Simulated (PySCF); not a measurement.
Isomers of C6H5Cl.

All values: PBE0/def2-SVPD (PySCF) at GFN2-xTB geometries, gas phase, one conformer each. Core orbitals are frozen in the response; Δα² is half the sum of the squared differences of the principal polarisabilities.

**Question.** Rank by HOMO–LUMO gap, lowest first.
A. `C1(=C)/C(=C/Cl)C=C1`
B. `[CH:1]#[C:2][C:3]#[C:4][CH2:5][CH2:6][Cl:7]` with C4–C5–C6–Cl7 180°
C. `ClC=C1C=CC=C1`
D. `ClC1=C[C@@H]2C=C[C@H]12`

**Answer.** C (4.32 eV), A (5.54 eV), D (6.33 eV), B (6.54 eV).

**Question.** Rank by mean static polarisability, lowest first.
A. `Clc1ccccc1`
B. `[CH:1]#[C:2][C:3]#[C:4][CH2:5][CH2:6][Cl:7]` with C4–C5–C6–Cl7 180°
C. `ClC1=C[C@@H]2C=C[C@H]12`
D. `C=C1C=C/C1=C\Cl`
E. `ClC=C1C=CC=C1`
F. `[CH2:1]=[C:2]=[C:3]=[CH:4]/[CH:5]=[CH:6]\[Cl:7]` with C3–C4–C5–C6 180°

**Answer.** C (11.19 Å³), A (11.96 Å³), E (12.87 Å³), D (13.20 Å³), B (13.73 Å³), F (16.96 Å³).

All values together:

```tsv
SMILES	μ (D)	HOMO (eV)	LUMO (eV)	α (Å³)	Δα (Å³)
C=C1C=C/C1=C\Cl	1.77	-6.84	-1.30	13.20	9.55
ClC1=C[C@@H]2C=C[C@H]12	1.63	-7.00	-0.66	11.19	4.51
Clc1ccccc1	1.79	-7.23	-0.60	11.96	7.54
C#CC#CCCCl	1.16	-7.47	-0.93	13.73	15.11
C=C=C=C/C=C\Cl	1.40	-6.51	-2.25	16.96	23.92
ClC=C1C=CC=C1	0.84	-6.56	-2.24	12.87	10.67
```

Conformers: `[CH:1]#[C:2][C:3]#[C:4][CH2:5][CH2:6][Cl:7]` with C4–C5–C6–Cl7 180°; `[CH2:1]=[C:2]=[C:3]=[CH:4]/[CH:5]=[CH:6]\[Cl:7]` with C3–C4–C5–C6 180°.

Cost: 6 timed runs behind this (TDDFT PBE0/def2-SVPD; inputs of 12 atoms) took 16 to 49 s of wall time each (median 22 s), on one thread of various AMD EPYC and Arm Neoverse processors (where recorded). Some hosts were shared, so the times are rough.
